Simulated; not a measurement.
in.yaml

```yaml
crystal:
  periodic: [false, false, false]
  atoms:
    - {symbol: Cl, position_ang: [0.000000, 0.000000, 0.000000]}
    - {symbol: H, position_ang: [0.000000, 0.000000, 1.489000]}
basis:
  gaussian: {orbitals: cc-pVDZ}
total_charge: 1
magnetization: {spin_polarized: true, initial_magnetization: 1}
correlation: {method: ccsdtq, electrons: outside_noble_gas}
```

```sh
$ dft run in.yaml --threads 1 --pin off --events-out ev --progress --plain --max-ram 2393MiB
```

Log:

```
407 factors; integrals over basis functions are off by at most 8.4e-8 eV
mean field evaluation 1: about -12507.1829 eV, gradient 9.2e0 eV
mean field evaluation 2: about -12507.2005 eV, gradient 9.1e0 eV
mean field evaluation 4: about -12507.7867 eV, gradient 7.9e-1 eV
mean field evaluation 8: about -12507.7937 eV, gradient 8.0e-4 eV
mean field evaluation 16: about -12507.1361 eV, gradient 9.1e0 eV
mean field evaluation 32: about -12507.1361 eV, gradient 9.1e0 eV
mean field evaluation 64: about -12507.7936 eV, gradient 5.0e-2 eV
mean field -12507.79373595 eV, -459.6529417092 hartree, gradient 7.4e-6 eV, S^2 0.759285; 3 other end points of the search recorded, 0 dependent functions left out
determinant -12507.79373595 eV, -459.6529417092 hartree, with singles and doubles -12511.60701340 eV, -459.7930770705 hartree
determinant -12504.43478013 eV, -459.5295023595 hartree, with singles and doubles -12508.16067552 eV, -459.6664264895 hartree
5 core orbitals not correlated: weight in the atoms' cores, before any rotation towards them, 1.000 or more for the frozen orbitals, at most 0.000 for the correlated occupied ones
reference -12507.79373595 eV, -459.6529417092 hartree; 4, 3 occupied and 14, 15 virtual orbitals, 407 factors
second order -3.23377770 eV of doubles, -0.00000000 eV of singles
cycle   1  -3.66481268 eV  change   -4.3e-1 eV  update   4.5e-2
cycle   2  -3.87718951 eV  change   -2.1e-1 eV  update   1.9e-2
cycle   3  -3.88838536 eV  change   -1.1e-2 eV  update   6.7e-3
cycle   4  -3.88965576 eV  change   -1.3e-3 eV  update   3.1e-3
cycle   5  -3.89215268 eV  change   -2.5e-3 eV  update   1.6e-3
cycle   6  -3.89143976 eV  change    7.1e-4 eV  update   8.1e-4
cycle   7  -3.89174641 eV  change   -3.1e-4 eV  update   3.5e-4
cycle   8  -3.89188787 eV  change   -1.4e-4 eV  update   1.6e-4
cycle   9  -3.89185476 eV  change    3.3e-5 eV  update   4.9e-5
cycle  10  -3.89185456 eV  change    1.9e-7 eV  update   1.8e-5
cycle  11  -3.89185383 eV  change    7.4e-7 eV  update   6.4e-6
cycle  12  -3.89185587 eV  change   -2.0e-6 eV  update   3.0e-6
cycle  13  -3.89185586 eV  change    1.4e-8 eV  update   5.9e-7
Total energy: -12511.68559181 eV, -459.7959647740 hartree
```

For the same geometry and basis full CI lies 0.4 meV higher.

Ran on 1 thread of Arm Neoverse V1, shared host: 13 s wall, 0.18 GiB peak host memory.
